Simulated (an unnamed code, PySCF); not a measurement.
System: BeF₂, charge 0, multiplicity 1. SMILES: [F][Be][F]
Geometry from a B3LYP-D3(BJ)/def2-TZVP (unnamed code) optimisation:
```
Be
F 1 1.3812
F 1 1.3812 2 180.00
```
Charge 0, spin multiplicity 1.
Unstable Hartree-Fock reference: Be atom.

Wanted: enthalpy of formation at 298 K (from the atomisation energy, B3LYP-D3(BJ)/def2-TZVP harmonic zero-point and thermal terms from PySCF, and the atoms' enthalpies of formation in the G2/97 table; no spin-orbit terms, and no core term in the frozen-core levels), in kcal/mol. Cores are frozen in the correlated levels unless marked. Open shells are spin-unrestricted. No spin-orbit coupling. No relativistic terms. The coupled-cluster limit lacks core correlation, which all-electron functionals hold. Basis-set limits of correlation are two-point, X^-3; Hartree-Fock from the larger set.

```tsv
level	program	enthalpy of formation at 298 K (kcal/mol)
HF/def2-QZVPP	unnamed code	-122.3
BLYP/def2-TZVPD	unnamed code	-190.2
```

Task: Predict the CCSD(T)/CBS(def2-TZVPPD,def2-QZVPPD) result (unnamed code).

Result: -187.9 kcal/mol
